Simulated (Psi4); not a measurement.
# CH3Al (SMILES C[Al]) at B3LYP/cc-pVTZ

Aim: the vertical singlet–triplet gap of CH3Al at B3LYP/cc-pVTZ, from 2 runs. 

The results are computed with Psi4 1.11.

2 further runs of the same task are left out: 2 that didn't finish.

**1. The system as given**

The species is CH3Al (5 atoms), meant as a singlet with charge 0. As SMILES, `C[Al]`. The coordinates come from a PBE0-D4/def2-TZVP relaxation.

Bond lengths: C1–Al2 1.988 Å, C1–H3 1.098 Å, C1–H4 1.098 Å, C1–H5 1.098 Å. Angles: Al2–C1–H3 111.8°, Al2–C1–H4 111.8°, Al2–C1–H5 111.8°, H3–C1–H4 107.1°, H3–C1–H5 107.1°, H4–C1–H5 107.1°.

**2. The energy at B3LYP/cc-pVTZ**

job.dat reads:

```
memory 2200 MB

molecule geom {
  0 1
  C     -0.131220    -0.057510     0.054000
  Al     1.572690     0.689240    -0.647230
  H     -0.230740    -1.127460    -0.171770
  H     -0.205100     0.049890     1.144270
  H     -1.005630     0.445840    -0.379270
  symmetry c1
}

set basis cc-pVTZ
set reference rks
set puream true
set e_convergence 1e-09
set d_convergence 1e-08
set scf_type pk
set dft_radial_points 99
set dft_spherical_points 590

e_tot = energy('b3lyp')
print_variables()
```

Started as:

```sh
$ psi4 -n 1 job.dat job.out
```

job.out:

```text
[...]
  Running in c1 symmetry.
[...]
  Nuclear repulsion =   38.261471693784713
[...]
  Multiplicity = 1
[...]
  Nalpha       = 11
  Nbeta        = 11
[...]
    Number of basis functions: 106
[...]
   @RKS iter   1:  -281.98588031189558   -2.24747e-01   8.18964e-03 DIIS/ADIIS
[...]
   @RKS iter  10:  -282.35619970806016   -5.28644e-12   1.30683e-09 DIIS
[...]
    Orbital Energies [Eh]
    ---------------------
    Doubly Occupied:
       1A    -56.047192     2A    -10.132319     3A     -4.127256
       4A     -2.682021     5A     -2.682021     6A     -2.674027
       7A     -0.671085     8A     -0.388106     9A     -0.388105
      10A     -0.344817    11A     -0.198777
[...]
  @RKS Final Energy:  -282.35619970806016
   => Energetics <=
    Nuclear Repulsion Energy =             38.2614716937847135
    One-Electron Energy =                -466.0441279313877772
    Two-Electron Energy =                 165.7332537604047218
    DFT Exchange-Correlation Energy =     -20.3067972308618536
    Empirical Dispersion Energy =           0.0000000000000000
    VV10 Nonlocal Energy =                  0.0000000000000000
    Total Energy =                       -282.3561997080601600
[...]
 Multipole Moments:
 ------------------------------------------------------------------------------------
     Multipole            Electronic (a.u.)      Nuclear  (a.u.)        Total (a.u.)
 ------------------------------------------------------------------------------------
 L = 1.  Multiply by 2.5417464519 to convert [e a0] to [Debye]
 Dipole X            :          4.3592516           -4.5782441           -0.2189925
 Dipole Y            :          1.9104595           -2.0064375           -0.0959780
 Dipole Z            :         -1.7940257            1.8841495            0.0901238
 Magnitude           :                                                    0.2555226
[...]
```

Run time: 22 s. Hardware: 1 thread of Intel Xeon Platinum 8259CL at 2.50GHz (Skylake/Cascade Lake), shared host; peak memory 1.1 GiB.

**3. The triplet: energy and gradient at UB3LYP/cc-pVTZ**

job.json reads:

```json
{
  "schema_name": "qcschema_input",
  "schema_version": 1,
  "molecule": {
    "schema_name": "qcschema_molecule",
    "schema_version": 2,
    "symbols": ["C", "Al", "H", "H", "H"],
    "geometry": [-0.24796986, -0.10867815, 0.10204521, 2.97195338, 1.30247483, -1.22308744, -0.43603541, -2.13059062, -0.32459826, -0.38758283, 0.09427844, 2.16235691, -1.90036528, 0.8425155, -0.71671643],
    "molecular_charge": 0,
    "molecular_multiplicity": 3,
    "fix_symmetry": "c1",
    "fix_com": true,
    "fix_orientation": true
  },
  "driver": "gradient",
  "model": {
    "method": "b3lyp",
    "basis": "cc-pVTZ"
  },
  "keywords": {
    "reference": "uks",
    "puream": true,
    "e_convergence": 1e-09,
    "d_convergence": 1e-08,
    "scf_type": "pk",
    "dft_radial_points": 99,
    "dft_spherical_points": 590,
    "maxiter": 100,
    "scf_properties": ["DIPOLE", "MAYER_INDICES", "LOWDIN_CHARGES"]
  }
}
```

Started as:

```sh
$ psi4 --qcschema job.json -n 1 --memory 2200MB
```

stdout:

```text
[...]
  Running in c1 symmetry.
[...]
  Nuclear repulsion =   38.261471716125293
[...]
  Multiplicity = 3
[...]
  Nalpha       = 12
  Nbeta        = 10
[...]
    Number of basis functions: 106
[...]
   @UKS iter   1:  -281.91057503644777   -1.49441e-01   7.95939e-03 DIIS/ADIIS
[...]
   @UKS iter  39:  -282.27991073402160   -7.95808e-13   9.44946e-09 DIIS
[...]
   @S^2 Observed:                2.003096898E+00
[...]
    Orbital Energies [Eh]
    ---------------------
    Alpha Occupied:
       1A    -56.066441     2A    -10.175621     3A     -4.147645
       4A     -2.702897     5A     -2.699739     6A     -2.698707
       7A     -0.698385     8A     -0.410918     9A     -0.408924
      10A     -0.378184    11A     -0.245558    12A     -0.127372
    Alpha Virtual:
      13A     -0.071965    14A      0.012879    15A      0.084608
      16A      0.092574    17A      0.094443    18A      0.135150
      19A      0.146481    20A      0.150664    21A      0.170860
      22A      0.175402    23A      0.196688    24A      0.197401
      25A      0.203958    26A      0.311175    27A      0.314918
[...]
  @UKS Final Energy:  -282.27991073402160
   => Energetics <=
    Nuclear Repulsion Energy =             38.2614717161252926
    One-Electron Energy =                -465.5329883308182843
    Two-Electron Energy =                 165.2804258805769564
    DFT Exchange-Correlation Energy =     -20.2888199999055914
    Empirical Dispersion Energy =           0.0000000000000000
    VV10 Nonlocal Energy =                  0.0000000000000000
    Total Energy =                       -282.2799107340215983
[...]
 Multipole Moments:
 ------------------------------------------------------------------------------------
     Multipole            Electronic (a.u.)      Nuclear  (a.u.)        Total (a.u.)
 ------------------------------------------------------------------------------------
 L = 1.  Multiply by 2.5417464519 to convert [e a0] to [Debye]
 Dipole X            :        -34.6486759           34.4235913           -0.2250846
 Dipole Y            :        -15.2033442           15.0863072           -0.1170370
 Dipole Z            :         14.2547113          -14.1668232            0.0878880
 Magnitude           :                                                    0.2684866
[...]
  -Total Gradient:
     Atom            X                  Y                   Z
    ------   -----------------  -----------------  -----------------
       1        0.016743334352     0.013009984361    -0.005429488072
       2       -0.003793515609    -0.003194091766     0.001166235600
       3       -0.003101103825    -0.004629293914     0.000430377589
       4       -0.003885273211    -0.003106789122     0.003891382246
       5       -0.005963337708    -0.002079735280    -0.000058561607
[...]
```

The result, in JSON:

```text
{
 "driver": "gradient",
 "model": {
  "method": "b3lyp",
  "basis": "cc-pVTZ"
 },
 "success": true,
 "return_result": [0.01674333435158798, 0.013009984361352277, -0.005429488071941269, -0.003793515609164272, -0.0031940917659248197, 0.0011662356000181132, -0.003101103825256593, -0.004629293913607668, 0.00043037758948712146, -0.0038852732105708263, -0.0031067891220714072, 0.0038913822457626035, -0.00596333770799562, -0.0020797352797458923, -5.856160719876213e-05],
 "properties": {
  "calcinfo_nbasis": 106,
  "calcinfo_nmo": 106,
  "calcinfo_nalpha": 12,
  "calcinfo_nbeta": 10,
  "calcinfo_natom": 5,
  "nuclear_repulsion_energy": 38.26147171612529,
  "return_energy": -282.2799107340216,
  "return_gradient": [0.01674333435158798, 0.013009984361352277, -0.005429488071941269, -0.003793515609164272, -0.0031940917659248197, 0.0011662356000181132, -0.003101103825256593, -0.004629293913607668, 0.00043037758948712146, -0.0038852732105708263, -0.0031067891220714072, 0.0038913822457626035, -0.00596333770799562, -0.0020797352797458923, -5.856160719876213e-05],
  "scf_one_electron_energy": -465.5329883308183,
  "scf_two_electron_energy": 165.28042588057696,
  "scf_xc_energy": -20.28881999990559,
  "scf_dipole_moment": [-0.22508464774522707, -0.11703695484692744, 0.08788801780286626],
  "scf_total_energy": -282.2799107340216,
  "scf_total_gradient": [0.01674333435158798, 0.013009984361352277, -0.005429488071941269, -0.003793515609164272, -0.0031940917659248197, 0.0011662356000181132, -0.003101103825256593, -0.004629293913607668, 0.00043037758948712146, -0.0038852732105708263, -0.0031067891220714072, 0.0038913822457626035, -0.00596333770799562, -0.0020797352797458923, -5.856160719876213e-05],
  "scf_iterations": 39
 }
}
```

Wall time 1.9 min (1 thread of Intel Xeon Platinum 8259CL at 2.50GHz (Skylake/Cascade Lake), shared host); peak memory 1.1 GiB.

**4. Outcome**

Level: B3LYP/cc-pVTZ.

```
                                        quantity          value
                           singlet: total energy  -282.35620 Eh
                          singlet: dipole moment         0.65 D
                            singlet: HOMO energy       -5.41 eV
                            singlet: LUMO energy       -1.52 eV
                          singlet: HOMO–LUMO gap        3.89 eV
                           triplet: total energy  -282.27991 Eh
                          triplet: dipole moment         0.68 D
     triplet: HOMO energy (highest over α and β)       -3.47 eV
                                   triplet: ⟨S²⟩          2.003
               triplet: largest force on an atom     1.126 eV/Å
vertical energy of the triplet above the singlet       2.076 eV
```

In words: At this shape the triplet lies 2.08 eV (200 kJ/mol) above the singlet.
